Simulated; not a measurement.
Nudged elastic band run: BFH$_{3}$O

The input (input.yaml):

```yaml
crystal:
  periodic: [false, false, false]
  atoms:
    - { symbol: B, position_ang: [-0.078769, -0.180705, 0.902656] }
    - { symbol: F, position_ang: [-0.381847, -1.507727, 0.702218] }
    - { symbol: H, position_ang: [0.917124, 0.257369, 0.192866] }
    - { symbol: H, position_ang: [-0.651558, 0.636458, 0.073788] }
    - { symbol: O, position_ang: [-0.051463, 0.343029, 2.193773] }
    - { symbol: H, position_ang: [-0.267889, -0.349523, 2.851799] }
magnetization:
  spin_polarized: true
  initial_magnetization: 1
basis:
  gaussian: { orbitals: cc-pVDZ }
hamiltonian:
  xc: pbe
  dispersion: d4
neb:
  order_check: false
  images: 7
  f_tol: 0.05
  max_iterations: 60
  final_atoms:
    - { symbol: B, position_ang: [-0.07799887, -0.18096247, 0.90290904] }
    - { symbol: F, position_ang: [-0.38106768, -1.50758936, 0.70254667] }
    - { symbol: H, position_ang: [-0.6508319, 0.63539948, 0.07263194] }
    - { symbol: H, position_ang: [0.91599337, 0.25838873, 0.19393552] }
    - { symbol: O, position_ang: [-0.05185583, 0.34298838, 2.19406096] }
    - { symbol: H, position_ang: [-0.26864109, -0.34932376, 2.85101587] }
  initial_path:
    images:
      - { positions_ang: [[-0.078769, -0.180705, 0.902656], [-0.381847, -1.507727, 0.702218], [0.917124, 0.257369, 0.192866], [-0.651558, 0.636458, 0.073788], [-0.051463, 0.343029, 2.193773], [-0.267889, -0.349523, 2.851799]] }
      - { positions_ang: [[-0.04625649, -0.11321658, 0.68171699], [-0.27998106, -1.1485355, 0.92178686], [0.9513889, 0.16187458, -0.00154078], [-0.72171075, 0.5834782, -0.08492578], [-0.03844567, 0.20049953, 2.42090503], [-0.37939694, -0.48519923, 2.97915768]] }
      - { positions_ang: [[-0.01374398, -0.04572817, 0.46077798], [-0.17811513, -0.78934399, 1.14135573], [0.98565381, 0.06638016, -0.19594756], [-0.79186349, 0.53049839, -0.24363957], [-0.02542834, 0.05797007, 2.64803706], [-0.49090487, -0.62087546, 3.10651636]] }
      - { positions_ang: [[0.01876853, 0.02176025, 0.23983897], [-0.07624919, -0.43015249, 1.36092459], [1.01991871, -0.02911426, -0.39035434], [-0.86201624, 0.47751859, -0.40235335], [-0.01241101, -0.0845594, 2.87516909], [-0.60241281, -0.75655169, 3.23387504]] }
      - { positions_ang: [[0.05128104, 0.08924866, 0.01889997], [0.02561675, -0.07096099, 1.58049345], [1.05418362, -0.12460868, -0.58476112], [-0.93216898, 0.42453879, -0.56106713], [0.00060632, -0.22708886, 3.10230111], [-0.71392074, -0.89222792, 3.36123372]] }
      - { positions_ang: [[0.01896106, 0.02169588, 0.23990224], [-0.07605436, -0.43011808, 1.36100676], [0.62792974, 0.06539336, -0.42041286], [-0.47012839, 0.38300127, -0.37231647], [-0.01250922, -0.08456955, 2.87524108], [-0.60260083, -0.75650188, 3.23367926]] }
      - { positions_ang: [[-0.01335891, -0.0458569, 0.4609045], [-0.17772547, -0.78927517, 1.14152006], [0.20167586, 0.2553954, -0.25606459], [-0.00808781, 0.34146376, -0.1835658], [-0.02562476, 0.05794976, 2.64818104], [-0.49128092, -0.62077584, 3.10612479]] }
      - { positions_ang: [[-0.04567889, -0.11340968, 0.68190677], [-0.27939657, -1.14843226, 0.92203336], [-0.22457802, 0.44539744, -0.09171633], [0.45395278, 0.29992625, 0.00518486], [-0.03874029, 0.20046907, 2.421121], [-0.37996101, -0.4850498, 2.97857033]] }
      - { positions_ang: [[-0.07799887, -0.18096247, 0.90290904], [-0.38106768, -1.50758936, 0.70254667], [-0.6508319, 0.63539948, 0.07263194], [0.91599337, 0.25838873, 0.19393552], [-0.05185583, 0.34298838, 2.19406096], [-0.26864109, -0.34932376, 2.85101587]] }
```

Command:

```bash
$ dft run input.yaml --threads 1 --pin off --max-ram 2048MiB --backend cpu --events-out ev --progress --plain --runs-dir out
```

Output, in part (warnings, iteration lines):

```
NEB end point (image 0): max|allowed force component| = 2.497e-2 eV/Å (the criterion of neb.relax_end_points is 1.000e-2)
NEB end point (image 8): max|allowed force component| = 5.449e-3 eV/Å (the criterion of neb.relax_end_points is 1.000e-2)
NEB iter   1: max|band force component| = 1.071e2 eV/Å  barrier→ = 48.9910 eV  barrier← = 48.9910 eV  Δτ_max = 0.2000 Å  (563 SCF iters)
NEB iter   2: max|band force component| = 6.696e1 eV/Å  barrier→ = 35.4025 eV  barrier← = 35.4025 eV  Δτ_max = 0.1966 Å  (309 SCF iters)
NEB iter   3: max|band force component| = 3.008e1 eV/Å  barrier→ = 20.4182 eV  barrier← = 20.4183 eV  Δτ_max = 0.1960 Å  (412 SCF iters)
NEB iter   4: max|band force component| = 2.083e1 eV/Å  barrier→ = 13.1423 eV  barrier← = 13.1424 eV  Δτ_max = 0.1937 Å  (319 SCF iters)
NEB iter   5: max|band force component| = 1.189e1 eV/Å  barrier→ = 7.9381 eV  barrier← = 7.9381 eV  Δτ_max = 0.2000 Å  (278 SCF iters)
NEB iter   6: max|band force component| = 7.086e0 eV/Å  barrier→ = 5.1373 eV  barrier← = 5.1373 eV  Δτ_max = 0.2000 Å  (310 SCF iters)
NEB iter   7: max|band force component| = 4.393e0 eV/Å  barrier→ = 4.2585 eV  barrier← = 4.2585 eV  Δτ_max = 0.1957 Å  (348 SCF iters)
NEB iter   8: max|band force component| = 3.701e0 eV/Å  barrier→ = 2.7663 eV  barrier← = 2.7663 eV  Δτ_max = 0.2000 Å  (316 SCF iters)
NEB iter   9: max|band force component| = 2.351e0 eV/Å  barrier→ = 2.7357 eV  barrier← = 2.7358 eV  Δτ_max = 0.2000 Å  (418 SCF iters)
NEB iter  10: max|band force component| = 4.080e0 eV/Å  barrier→ = 2.7614 eV  barrier← = 2.7614 eV  Δτ_max = 0.1020 Å  (397 SCF iters)
NEB iter  11: max|band force component| = 2.098e0 eV/Å  barrier→ = 2.6282 eV  barrier← = 2.6282 eV  Δτ_max = 0.1004 Å  (370 SCF iters)
NEB iter  12: max|band force component| = 1.146e0 eV/Å  barrier→ = 2.6069 eV  barrier← = 2.6070 eV  Δτ_max = 0.1020 Å  (300 SCF iters)
NEB iter  13: max|band force component| = 1.353e0 eV/Å  barrier→ = 2.5962 eV  barrier← = 2.5962 eV  Δτ_max = 0.0506 Å  (314 SCF iters)
NEB iter  14: max|band force component| = 1.128e0 eV/Å  barrier→ = 2.5923 eV  barrier← = 2.5924 eV  Δτ_max = 0.1005 Å  (291 SCF iters)
NEB iter  15: max|band force component| = 8.496e-1 eV/Å  barrier→ = 2.5998 eV  barrier← = 2.5998 eV  Δτ_max = 0.1007 Å  (327 SCF iters)
NEB iter  16: max|band force component| = 8.485e-1 eV/Å  barrier→ = 2.6188 eV  barrier← = 2.6189 eV  Δτ_max = 0.1000 Å  (294 SCF iters)
NEB iter  17: max|band force component| = 7.436e-1 eV/Å  barrier→ = 2.6199 eV  barrier← = 2.6200 eV  Δτ_max = 0.1005 Å  (298 SCF iters)
NEB iter  18: max|band force component| = 9.894e-1 eV/Å  barrier→ = 2.6233 eV  barrier← = 2.6234 eV  Δτ_max = 0.0990 Å  (272 SCF iters)
NEB iter  19: max|band force component| = 1.306e0 eV/Å  barrier→ = 2.6956 eV  barrier← = 2.6957 eV  Δτ_max = 0.1016 Å  (242 SCF iters)
NEB iter  20: max|band force component| = 1.512e0 eV/Å  barrier→ = 2.6767 eV  barrier← = 2.6768 eV  Δτ_max = 0.1010 Å  (235 SCF iters)
NEB iter  21: max|band force component| = 1.097e0 eV/Å  barrier→ = 2.7250 eV  barrier← = 2.7250 eV  Δτ_max = 0.2000 Å  (232 SCF iters)
NEB iter  22: max|band force component| = 3.370e0 eV/Å  barrier→ = 3.0000 eV  barrier← = 3.0000 eV  Δτ_max = 0.1019 Å  (228 SCF iters)
NEB iter  23: max|band force component| = 1.494e0 eV/Å  barrier→ = 3.0560 eV  barrier← = 3.0561 eV  Δτ_max = 0.2000 Å  (225 SCF iters)
NEB iter  24: max|band force component| = 2.173e0 eV/Å  barrier→ = 2.9108 eV  barrier← = 2.9109 eV  Δτ_max = 0.1007 Å  (219 SCF iters)
NEB iter  25: max|band force component| = 2.066e0 eV/Å  barrier→ = 2.5367 eV  barrier← = 2.5367 eV  Δτ_max = 0.1001 Å  (221 SCF iters)
NEB iter  26: max|band force component| = 2.662e0 eV/Å  barrier→ = 1.9742 eV  barrier← = 1.9742 eV  Δτ_max = 0.1005 Å  (211 SCF iters)
NEB iter  27: max|band force component| = 3.213e0 eV/Å  barrier→ = 1.7738 eV  barrier← = 1.7739 eV  Δτ_max = 0.2000 Å  (210 SCF iters)
NEB iter  28: max|band force component| = 3.365e0 eV/Å  barrier→ = 0.9646 eV  barrier← = 0.9646 eV  Δτ_max = 0.1984 Å  (223 SCF iters)
NEB iter  29: max|band force component| = 1.633e0 eV/Å  barrier→ = 0.6497 eV  barrier← = 0.6497 eV  Δτ_max = 0.2000 Å  (211 SCF iters)
NEB iter  30: max|band force component| = 2.808e0 eV/Å  barrier→ = 0.7758 eV  barrier← = 0.7759 eV  Δτ_max = 0.0990 Å  (216 SCF iters)
NEB iter  31: max|band force component| = 2.095e0 eV/Å  barrier→ = 0.6949 eV  barrier← = 0.6949 eV  Δτ_max = 0.0999 Å  (202 SCF iters)
NEB iter  32: max|band force component| = 1.855e0 eV/Å  barrier→ = 0.6252 eV  barrier← = 0.6252 eV  Δτ_max = 0.0996 Å  (203 SCF iters)
NEB iter  33: max|band force component| = 1.960e0 eV/Å  barrier→ = 0.5935 eV  barrier← = 0.5935 eV  Δτ_max = 0.1982 Å  (200 SCF iters)
NEB iter  34: max|band force component| = 2.214e0 eV/Å  barrier→ = 0.7234 eV  barrier← = 0.7235 eV  Δτ_max = 0.0999 Å  (222 SCF iters)
NEB iter  35: max|band force component| = 1.611e0 eV/Å  barrier→ = 0.6248 eV  barrier← = 0.6248 eV  Δτ_max = 0.2000 Å  (198 SCF iters)
NEB iter  36: max|band force component| = 2.111e0 eV/Å  barrier→ = 0.5962 eV  barrier← = 0.5963 eV  Δτ_max = 0.1005 Å  (210 SCF iters)
NEB iter  37: max|band force component| = 1.383e0 eV/Å  barrier→ = 0.5359 eV  barrier← = 0.5360 eV  Δτ_max = 0.2000 Å  (195 SCF iters)
NEB iter  38: max|band force component| = 1.223e0 eV/Å  barrier→ = 0.4747 eV  barrier← = 0.4747 eV  Δτ_max = 0.2000 Å  (205 SCF iters)
NEB iter  39: max|band force component| = 1.246e0 eV/Å  barrier→ = 0.4417 eV  barrier← = 0.4418 eV  Δτ_max = 0.2000 Å  (205 SCF iters)
NEB iter  40: max|band force component| = 1.657e0 eV/Å  barrier→ = 0.4700 eV  barrier← = 0.4700 eV  Δτ_max = 0.2000 Å  (206 SCF iters)
NEB iter  41: max|band force component| = 2.129e0 eV/Å  barrier→ = 0.5479 eV  barrier← = 0.5479 eV  Δτ_max = 0.1005 Å  (206 SCF iters)
NEB iter  42: max|band force component| = 1.062e0 eV/Å  barrier→ = 0.4814 eV  barrier← = 0.4815 eV  Δτ_max = 0.1996 Å  (204 SCF iters)
NEB iter  43: max|band force component| = 4.941e-1 eV/Å  barrier→ = 0.4176 eV  barrier← = 0.4177 eV  CI = image 7  Δτ_max = 0.1981 Å  (205 SCF iters)
NEB iter  44: max|band force component| = 1.276e0 eV/Å  barrier→ = 0.4292 eV  barrier← = 0.4292 eV  CI = image 5  Δτ_max = 0.1003 Å  (201 SCF iters)
NEB iter  45: max|band force component| = 6.548e-1 eV/Å  barrier→ = 0.3919 eV  barrier← = 0.3920 eV  CI = image 7  Δτ_max = 0.1001 Å  (197 SCF iters)
NEB iter  46: max|band force component| = 3.327e-1 eV/Å  barrier→ = 0.3727 eV  barrier← = 0.3728 eV  CI = image 7  Δτ_max = 0.1003 Å  (196 SCF iters)
NEB iter  47: max|band force component| = 1.530e-1 eV/Å  barrier→ = 0.3597 eV  barrier← = 0.3598 eV  CI = image 7  Δτ_max = 0.1720 Å  (198 SCF iters)
NEB iter  48: max|band force component| = 6.921e-1 eV/Å  barrier→ = 0.3520 eV  barrier← = 0.3520 eV  CI = image 1  Δτ_max = 0.0862 Å  (197 SCF iters)
NEB iter  49: max|band force component| = 3.507e-1 eV/Å  barrier→ = 0.3548 eV  barrier← = 0.3548 eV  CI = image 1  Δτ_max = 0.1738 Å  (188 SCF iters)
NEB iter  50: max|band force component| = 2.823e-1 eV/Å  barrier→ = 0.3661 eV  barrier← = 0.3662 eV  CI = image 1  Δτ_max = 0.1743 Å  (200 SCF iters)
NEB iter  51: max|band force component| = 7.386e-1 eV/Å  barrier→ = 0.3669 eV  barrier← = 0.3669 eV  CI = image 7  Δτ_max = 0.0867 Å  (202 SCF iters)
NEB iter  52: max|band force component| = 8.633e-1 eV/Å  barrier→ = 0.3564 eV  barrier← = 0.3565 eV  CI = image 7  Δτ_max = 0.0433 Å  (194 SCF iters)
NEB iter  53: max|band force component| = 3.581e-1 eV/Å  barrier→ = 0.3549 eV  barrier← = 0.3550 eV  CI = image 7  Δτ_max = 0.0868 Å  (194 SCF iters)
NEB iter  54: max|band force component| = 1.876e-1 eV/Å  barrier→ = 0.3532 eV  barrier← = 0.3533 eV  CI = image 7  Δτ_max = 0.0868 Å  (196 SCF iters)
NEB iter  55: max|band force component| = 1.374e-1 eV/Å  barrier→ = 0.3528 eV  barrier← = 0.3528 eV  CI = image 7  Δτ_max = 0.0870 Å  (190 SCF iters)
NEB iter  56: max|band force component| = 6.351e-2 eV/Å  barrier→ = 0.3460 eV  barrier← = 0.3460 eV  CI = image 7  Δτ_max = 0.0432 Å  (195 SCF iters)
NEB iter  57: max|band force component| = 7.362e-2 eV/Å  barrier→ = 0.3455 eV  barrier← = 0.3456 eV  CI = image 7  Δτ_max = 0.0216 Å  (191 SCF iters)
NEB iter  58: max|band force component| = 1.134e-1 eV/Å  barrier→ = 0.3452 eV  barrier← = 0.3453 eV  CI = image 7  Δτ_max = 0.0109 Å  (196 SCF iters)
NEB iter  59: max|band force component| = 1.826e-1 eV/Å  barrier→ = 0.3452 eV  barrier← = 0.3452 eV  CI = image 7  Δτ_max = 0.0054 Å  (192 SCF iters)
NEB iter  60: max|band force component| = 8.615e-2 eV/Å  barrier→ = 0.3451 eV  barrier← = 0.3452 eV  CI = image 7  Δτ_max = 0.0108 Å  (183 SCF iters)
Error: NEB band did not converge after 60 iterations: max|band force component| = 8.61e-2 eV/Å (threshold 5.0e-2); raise `neb.max_iterations` in a new run, which can start from the last band evaluated (`neb.initial_path`, with `crystal.atoms` and `neb.final_atoms` set to its first and last images), …
```

The run ended unconverged. The band didn't meet its force threshold, so its energies are provisional: the largest band force was still 0.09 eV/Å, and over the last iterations the top stayed at 0.35 eV.

Final band:

```tsv
image	path coordinate (Å)	energy (eV)
0	0.00	0.00
1	1.10	0.34
2	2.20	0.32
3	3.30	0.32
4	4.39	0.33
5	5.48	0.33
6	6.57	0.32
7	7.65	0.35
8	8.41	0.00
```

The run took 6.4 min on 1 thread of Intel(R) Xeon(R) 6975P-C (Granite Rapids), on a shared host, peak memory 0.14 GiB.
